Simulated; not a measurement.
Input file:

```yaml
crystal:
  periodic: [false, false, false]
  atoms:
    - {symbol: Be, position_ang: [0.000000, 0.000000, 0.000000]}
    - {symbol: H, position_ang: [0.000000, 0.000000, 1.068000]}
basis:
  gaussian: {orbitals: pcseg-2}
total_charge: 1
magnetization: {spin_polarized: false}
hamiltonian: {pseudopotentials: {relativity: scalar}}
correlation: {method: mp2, frozen_orbitals: {Be: 20}}
scf: {lower_state_search: full}
```

```sh
$ dft run in.yaml --threads 1 --pin off --events-out ev --progress --plain --max-ram 2393MiB
```

One thing in this input was set wrong on purpose, beside settings that are merely unusual. What is the gravest fault, and what does the program do?

Wrong frozen-orbital counts. How the run ends: refused.
```
Error: "frozen_orbitals" has no count for H
```

Timing: the MP2/pcseg-2 run behind this (2 atoms in its input) lasted 0.03 s of wall time on one thread of Intel Xeon at 2.8 GHz. The host was shared, and the program was a development build.
